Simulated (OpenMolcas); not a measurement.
# [NO2]+ (SMILES O=[N+]=O): a chain of runs

We compute a single-point energy (UHF/STO-3G), then the energy (CASSCF(6,6)/STO-3G), then a single-point energy (CASPT2(6,6)/STO-3G), then the energy (SC-NEVPT2(6,6)/STO-3G) of [NO2]+. 

The calculation is run with OpenMolcas 26.06.

3 further runs of the same task are left out: 1 for a known fault of the program, 2 that didn't finish.

### 1 The system as given

[NO2]+ has 3 atoms, charge +1, and is taken as a singlet. SMILES: `O=[N+]=O`. The N2–O3 distance was set to 1.665 Å, away from the relaxed value.

Bond lengths: O1–N2 1.110 Å. A long bond or contact: N2–O3 1.665 Å.

### 2 The energy at UHF/STO-3G (run 1)

The input, step1.input:

```
>>> EXPORT MOLCAS_PRINT=2
&GATEWAY
BASLIB
$CurrDir
COORD
3
angstrom
O       -0.859454       1.390478      -0.314361
N       -0.286484       0.463448      -0.104781
O        0.572990      -0.927010       0.209580
BASIS
STO-3G
GROUP
NoSym
&SEWARD
&SCF
UHF
CHARGE
1
SCRAMBLE
0.25
PRORBITALS
1 1
```

The basis set STO-3G is read from a file made from the Basis Set Exchange's data (not shown).

Run with:

```sh
$ export MOLCAS_MEM=1860
$ pymolcas step1.input > step1.log
```

Standard output, cut to the lines that bear on the results:

```text
--- Start Module: gateway ---
[...]
--- Stop Module: gateway /rc=_RC_ALL_IS_WELL_ ---
--- Start Module: seward ---
[...]
      Basis functions           15
--- Stop Module: seward /rc=_RC_ALL_IS_WELL_ ---
--- Start Module: scf ---
[...]
       Convergence after  36 Iterations
[...]
::    Total SCF energy                               -200.9056610426
[...]
      Total spin, S                                     0.6094348941
[...]
      Total electronic charge=   22.000000
      Total            charge=    1.000000
[...]
      Dipole Moment (debye):
      Origin of the operator (angstrom)=   -0.1868    0.3023   -0.0683
                   X= -7.7320E-01               Y=  1.4153E+00               Z= -3.7435E-01           Total=  1.6556E+00
      Center of Charge (angstrom)
[...]
--- Stop Module: scf /rc=_RC_ALL_IS_WELL_ ---
[...]
```

Wall time 2.2 s (1 thread of Arm Neoverse V1, shared host); peak memory 0.37 GiB.

### 3 A single-point energy at CASSCF(6,6)/STO-3G (run 2)

The input, step2.input:

```
* NO2 CASSCF
>>> EXPORT MOLCAS_PRINT=2

&GATEWAY
  BasLib = $CurrDir
  Coord
  3
  angstrom
  O       -0.859454       1.390478      -0.314361
  N       -0.286484       0.463448      -0.104781
  O        0.572990      -0.927010       0.209580
  Basis = STO-3G
  Group = NoSym

&SEWARD

&RASSCF
  FileOrb = $CurrDir/step1.UnaOrb
  Spin = 1
  Nactel = 6 0 0
  Inactive = 8
  Ras2 = 6
  OrbListing = Nothing
```

The basis set STO-3G is read from a file made from the Basis Set Exchange's data (not shown).

Run with:

```sh
$ export MOLCAS_MEM=1860
$ pymolcas step2.input > step2.log
```

Standard output, cut to the lines that bear on the results:

```text
--- Start Module: gateway ---
[...]
--- Stop Module: gateway /rc=_RC_ALL_IS_WELL_ ---
--- Start Module: seward ---
[...]
      Basis functions           15
--- Stop Module: seward /rc=_RC_ALL_IS_WELL_ ---
--- Start Module: rasscf ---
[...]
      Number of active orbitals                  6
[...]
      Spin quantum number                      0.0
[...]
      Active orbitals                            6
[...]
      Number of CSFs                           175
[...]
      Number of root(s) required                 1
[...]
      Convergence after 18 iterations
[...]
      printout of CI-coefficients larger than  0.05 for root  1
      energy=    -201.028354
      conf/sym  111111     Coeff  Weight
             1  222000  -0.84812 0.71930
            11  220200   0.06217 0.00387
            13  220020   0.40282 0.16226
            18  2udud0   0.17360 0.03014
            29  202200   0.09713 0.00943
            38  ud2u0d   0.06532 0.00427
[...]
      Natural orbitals and occupation numbers for root  1
      sym 1:   1.890737   1.912611   1.585181   0.092602   0.408215   0.110653
      ************************************************************************************************************************
      *                                                    Final results                                                     *
[...]
::    RASSCF root number  1 Total energy:   -201.02835422
[...]
      Total electronic charge=   22.000000
      Total            charge=    1.000000
[...]
      Dipole Moment (debye):
      Origin of the operator (angstrom)=   -0.1868    0.3023   -0.0683
                   X=  3.7650E-01               Y= -6.0912E-01               Z=  1.3770E-01           Total=  7.2920E-01
      Center of Charge (angstrom)
[...]
--- Stop Module: rasscf /rc=_RC_ALL_IS_WELL_ ---
[...]
```

Run time: 2.1 s. Hardware: 1 thread of Arm Neoverse V1, shared host; peak memory 0.37 GiB.

### 4 A single-point energy at CASPT2(6,6)/STO-3G (run 3)

The input, step3.inp:

```
&GATEWAY
BasLib = $CurrDir
Coord
3
angstrom
O       -0.859454       1.390478      -0.314361
N       -0.286484       0.463448      -0.104781
O        0.572990      -0.927010       0.209580
Basis = STO-3G
Group = NoSym
&SEWARD
&RASSCF
FileOrb = $CurrDir/step2.RasOrb
Spin = 1
Nactel = 6 0 0
Inactive = 8
Ras2 = 6
OrbListing = Nothing
&CASPT2
Imaginary = 0.1
Frozen = 3
```

The basis set STO-3G is read from a file made from the Basis Set Exchange's data (not shown).

Run with:

```sh
$ export MOLCAS_MEM=1860
$ pymolcas step3.inp > step3.log
```

Standard output:

```text
--- Start Module: gateway ---

                                              &GATEWAY

                       available to each process: 1.9 GB of memory, 1 thread

 Basis Set     1 Label: O.STO-3G
 Basis set is read from library:.
 basistype.tbl is not found

 Basis Set     2 Label: N.STO-3G
 Basis set is read from library:.
 basistype.tbl is not found

 Basis Set     3 Label: O.STO-3G
 Basis set is read from library:.
 basistype.tbl is not found

++    Symmetry information:
      ---------------------

                    Character Table for C1

                             E
                    a        1  x, y, xy, Rz, z, xz, Ry, yz, Rx, I
--

++    Basis set information:
      ----------------------

      Basis set label: O.STO-3G.........

      Electronic valence basis set:
      ------------------
      Associated Effective Charge   8.000000 au
      Associated Actual Charge      8.000000 au
      Nuclear Model: Point charge

      Shell  nPrim  nBasis  Cartesian Spherical Contaminant
         s       6       2        X
         p       3       1        X

      Basis set label: N.STO-3G.........

      Electronic valence basis set:
      ------------------
      Associated Effective Charge   7.000000 au
      Associated Actual Charge      7.000000 au
      Nuclear Model: Point charge

      Shell  nPrim  nBasis  Cartesian Spherical Contaminant
         s       6       2        X
         p       3       1        X

      Basis set label: O.STO-3G.........

      Electronic valence basis set:
      ------------------
      Associated Effective Charge   8.000000 au
      Associated Actual Charge      8.000000 au
      Nuclear Model: Point charge

      Shell  nPrim  nBasis  Cartesian Spherical Contaminant
         s       6       2        X
         p       3       1        X
--

++    Molecular structure info:
      -------------------------

                    ************************************************
                    **** Cartesian Coordinates / bohr, angstrom ****
                    ************************************************

     Center  Label                x              y              z                     x              y              z
        1      O1              -1.624133       2.627623      -0.594056             -0.859454       1.390478      -0.314361
        2      N2              -0.541376       0.875790      -0.198007             -0.286484       0.463448      -0.104781
        3      O3               1.082794      -1.751795       0.396049              0.572990      -0.927010       0.209580

                    ***************************************
                    *    InterNuclear Distances / bohr    *
                    ***************************************

               1 O1            2 N2            3 O3
    1 O1       0.000000
    2 N2       2.097173        0.000000
    3 O3       5.242810        3.145637        0.000000

                    *******************************************
                    *    InterNuclear Distances / angstrom    *
                    *******************************************

               1 O1            2 N2            3 O3
    1 O1       0.000000
    2 N2       1.109776        0.000000
    3 O3       2.774376        1.664600        0.000000
--

            Nuclear Potential Energy             56.71224169 au

--- Stop Module: gateway /rc=_RC_ALL_IS_WELL_ ---

--- Start Module: seward ---

                                              &SEWARD

                       available to each process: 1.9 GB of memory, 1 thread

               SEWARD will generate:
                  Multipole Moment integrals up to order  2
                  Kinetic Energy integrals
                  Nuclear Attraction integrals (point charge)
                  One-Electron Hamiltonian integrals
                  Velocity integrals
                  Orbital angular momentum around ( -0.3531   0.5712  -0.1291 )
                  Velocity quadrupole around ( -0.3531   0.5712  -0.1291 )
                  Two-Electron Repulsion integrals

                   Integrals are discarded if absolute value <: 1.00E-14
                   Integral cutoff threshold is set to       <: 1.00E-16

            Nuclear Potential Energy             56.71224169 au

      Basis set specifications :
      Symmetry species         a
      Basis functions           15

--- Stop Module: seward /rc=_RC_ALL_IS_WELL_ ---

--- Start Module: rasscf ---

                                              &RASSCF

                       available to each process: 1.9 GB of memory, 1 thread

      Header of the ONEINT file:
      --------------------------

      OrdInt status: non-squared

      Cartesian coordinates in angstrom:
      -----------------------------------------------------
      No.  Label        X            Y            Z
      -----------------------------------------------------
       1   O1        -0.85945400   1.39047800  -0.31436100
       2   N2        -0.28648400   0.46344800  -0.10478100
       3   O3         0.57299000  -0.92701000   0.20958000
      -----------------------------------------------------
      Nuclear repulsion energy =   56.71224169

++    Wave function specifications:
      -----------------------------

      Number of closed shell electrons          16
      Number of electrons in active shells       6
      Max number of holes in RAS1 space          0
      Max nr of electrons in RAS3 space          0
      Number of inactive orbitals                8
      Number of active orbitals                  6
      Number of secondary orbitals               1
      Spin quantum number                      0.0
      State symmetry                             1
--

++    Orbital specifications:
      -----------------------

      Symmetry species                           1
                                                 a
      Frozen orbitals                            0
      Inactive orbitals                          8
      Active orbitals                            6
      RAS1 orbitals                              0
      RAS2 orbitals                              6
      RAS3 orbitals                              0
      Secondary orbitals                         1
      Deleted orbitals                           0
      Number of basis functions                 15
--

++    CI expansion specifications:
      ----------------------------

      Number of CSFs                           175
      Number of spin combinations              210
      Number of determinants                   400
      Number of root(s) required                 1
      Root chosen for geometry opt.              1
      CI root used                               1

      highest root included in the CI            1
      max. size of the explicit Hamiltonian    175
--

++    Optimization specifications:
      ----------------------------

      RASSCF algorithm: Conventional
      Maximum number of macro iterations       200
      Maximum number of SX iterations          100
      Threshold for RASSCF energy            1.000E-08
      Threshold for max MO rotation          1.000E-01
      Threshold for max BLB element          1.000E-04
      Level shift parameter                  5.000E-01
      Make Quasi-Newton update
--

      The MO-coefficients are taken from the file:
      step2.RasOrb
      Title: RASSCF average (pseudo-natural) orbitals

      Total molecular charge    1.00

      ************************************************************************************************************************
      *                                            Wave function control section                                             *
      ************************************************************************************************************************

                                         RASSCF iterations: Energy and convergence statistics
                                         ----------------------------------------------------

          iter iter root      energy       change     param      element    value   shift minimum  type update hh:mm:ss
 Nr of preliminary CI iterations:   1
        1   1    3    1  -201.02835422    0.00E+00  -3.67E-06    4  15 1  4.99E-06   0.12   0.00    SX    NO    0:00:00
        2   1    3    1  -201.02835422   -2.81E-11   2.15E-06    6  15 1 -1.59E-06   0.12   0.00    SX    NO    0:00:00
        3   1    2    1  -201.02835422   -6.25E-12  -1.24E-06    6  15 1 -9.55E-07   0.12   0.00    SX    NO    0:00:00
        4   1    2    1  -201.02835422   -2.59E-12   7.38E-07    6  15 1 -5.68E-07   0.12   0.00    SX    NO    0:00:00
      Convergence after  4 iterations
        5   1    2    1  -201.02835422   -1.25E-12   7.38E-07    6  15 1 -3.26E-07   0.12   0.00    SX    NO    0:00:00

      ************************************************************************************************************************
                                                      Wave function printout:
                       occupation of active orbitals, and spin coupling of open shells (u,d: Spin up or down)
      ************************************************************************************************************************

      Note: transformation to natural orbitals
      has been made, which may change the order of the CSFs.

      printout of CI-coefficients larger than  0.05 for root  1
      energy=    -201.028354
      conf/sym  111111     Coeff  Weight
             1  222000  -0.84812 0.71930
            11  220200   0.06217 0.00387
            13  220020   0.40282 0.16226
            18  2udud0   0.17360 0.03014
            29  202200   0.09713 0.00943
            38  ud2u0d   0.06532 0.00427
            46  022002   0.19523 0.03811
           120  200220  -0.09134 0.00834
           137  020022  -0.09576 0.00917

      Natural orbitals and occupation numbers for root  1
      sym 1:   1.890738   1.912611   1.585181   0.092602   0.408216   0.110653

      ************************************************************************************************************************
      *                                                    Final results                                                     *
      ************************************************************************************************************************

++    Final optimization conditions:
      ------------------------------

      Average CI energy                            -201.02835422
      RASSCF energy for state  1                   -201.02835422
      Super-CI energy                                -0.00000000
      RASSCF energy change                           -0.00000000
      Max change in MO coefficients               7.456E-07
      Max non-diagonal density matrix element     7.381E-07
      Maximum BLB matrix element                 -3.261E-07
      (orbital pair   6,  15 in symmetry   1)
      Norm of electronic gradient            5.851E-07
--

      Final state energy(ies):
      ------------------------

::    RASSCF root number  1 Total energy:   -201.02835422
      Von Neumann Entropy (Root   1) =  1.30828

      Mulliken population analysis for root number:  1
      -----------------------------------------------

++    Molecular charges:
      ------------------

      Mulliken charges per centre
      ---------------------------

                O1      N2      O3
      Total    7.7464  6.6452  7.6084

      N-E      0.2536  0.3548  0.3916

      Total electronic charge=   22.000000

      Total            charge=    1.000000
--

      Expectation values of various properties for root number:  1
      -----------------------------------------------------------

++    Molecular properties:
      ---------------------

      Charge (e):
                      =    1.0000
      Dipole Moment (debye):
      Origin of the operator (angstrom)=   -0.1868    0.3023   -0.0683
                   X=  3.7651E-01               Y= -6.0912E-01               Z=  1.3770E-01           Total=  7.2921E-01
      Center of Charge (angstrom)
                     X=   -0.10846049               Y=    0.17546586               Z=   -0.03967292
      Quadrupole Moment (debye*angstrom):
      Origin of the operator (angstrom)=   -0.1868    0.3023   -0.0683
                  XX= -1.1092E+01              XY= -2.3416E+00              XZ=  5.3917E-01              YY= -8.7460E+00
                  YZ= -8.4923E-01              ZZ= -1.2337E+01
      In traceless form (debye*angstrom)
                  XX= -5.5067E-01              XY= -3.5124E+00              XZ=  8.0875E-01              YY=  2.9685E+00
                  YZ= -1.2738E+00              ZZ= -2.4179E+00
--

      Average orbitals are written to the RASORB file
      Natural orbitals for root   1 are written to the RASORB.1 file
      Spin density orbitals for root   1 are written to the SPDORB.1 file

--- Stop Module: rasscf /rc=_RC_ALL_IS_WELL_ ---

--- Start Module: caspt2 ---

                                              &CASPT2

                       available to each process: 1.9 GB of memory, 1 thread

 ###############################################################################
 ###    WARNING: User changed nr of frozen orbitals.                         ###
 ###############################################################################

++    Wave function specifications:
      -----------------------------

      Number of closed shell electrons          10
      Number of electrons in active shells       6
      Max number of holes in RAS1 space          0
      Max number of electrons in RAS3 space      0
      Number of inactive orbitals                5
      Number of active orbitals                  6
      Number of secondary orbitals               1
      Spin quantum number                      0.0
      State symmetry                             1
      Number of CSFs                           175
      Number of CASSCF root(s) available         1
      CASPT2 state passed to geometry opt.       1
      A file JOBMIX will be created
      This is a CASSCF or RASSCF reference function
--

++    Orbital specifications:
      -----------------------

      Symmetry species                           1
                                                 a
      Frozen orbitals                            3
      Inactive orbitals                          5
      Active orbitals                            6
      Secondary orbitals                         1
      Deleted orbitals                           0
      Number of basis functions                 15
--

++    CASPT2 specifications:
      ----------------------

      Type of calculation                        SS-CASPT2
      Fock operator                              state-specific
      IPEA shift                                 0.25
      Real shift                                 0.00
      Imaginary shift                            0.10
      The input orbitals will be transformed to quasi-canonical
--

--------------------------------------------------------------------------------
 Estimated memory requirements:
  POLY3 :                   262414
  RHS:                      275884
  SIGMA :                   254320
  PRPCTL:                        0
 Available workspace:    232487074

++ CASPT2 computation for group   1

********************************************************************************
 Multi-State initialization phase begins for group   1
--------------------------------------------------------------------------------
********************************************************************************
 Compute H0 matrices for state    1
--------------------------------------------------------------------------------
--------------------------------------------------------------------------------
 H0 matrices have been computed.

********************************************************************************
  CASPT2 EQUATION SOLUTION
--------------------------------------------------------------------------------
 Invalid disk address                    -8
 I/O error in DaFile_checkarg
 Unit =                    45

--- Stop Module: caspt2 /rc=-6 ---

.########################.
.# Non-zero return code #.
.########################.

    Timing: Wall=1.48 User=1.16 System=0.31
```

Wall time 1.7 s (1 thread of Arm Neoverse V1, shared host); peak memory 0.37 GiB.

The job broke off with an error.

(Continued in part 2 of 2.)
